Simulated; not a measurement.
Starting geometry of a relaxation: [BF3]+ (intended: bonds B1–F2, B1–F3, B1–F4), bond B1-F4 stretched by 1.4 A.

```xyz
4

B     -0.2931     0.1390    -0.1313
F     -1.3950    -0.5508    -0.1343
F     -0.2800     1.3452    -0.6161
F      1.9682    -0.9333     0.8818
```
Charge +1, spin multiplicity 2.

### Question
Describe the outcome of relaxing it with PBE0/def2-TZVP, unrestricted.

### Answer
After 13 energy evaluations the energy has fallen by 201.2 kJ/mol and the intended bonds are there. Against the start: Newly counted as bonds: B1–F4 (2.70 → 1.36 Å). The end point (C2v): first-order saddle, 358i cm⁻¹. The lowest imaginary mode moves mainly B1, F4, F3, F2. The symmetry of the start probably held the run here.
Displaced along the imaginary mode, the structure relaxes by a further 11.46 kJ/mol and now the bonds are those of the previous point (now against before: B–F 1.25/1.36 against 1.29/1.36 Å; sorted bond angles differing by up to 20°, perhaps another electronic state). The end point (C2v): minimum.

Final geometry:
```xyz
4

B     -0.1381    -0.0980     0.0039
F     -1.1953    -0.7614    -0.0021
F      0.1717     1.1526    -0.4253
F      1.1192    -0.3656     0.4420
```

At the end point <S²> = 0.76. Bonds are judged by distance (1.2 times the sum of covalent radii, 1.32 for bridging hydrogen, 1.5 where pieces are held stiffly; atoms across a flat four-ring of two O, N, S or halogen bridges, and doubly bridged s-block atoms, are not joined).
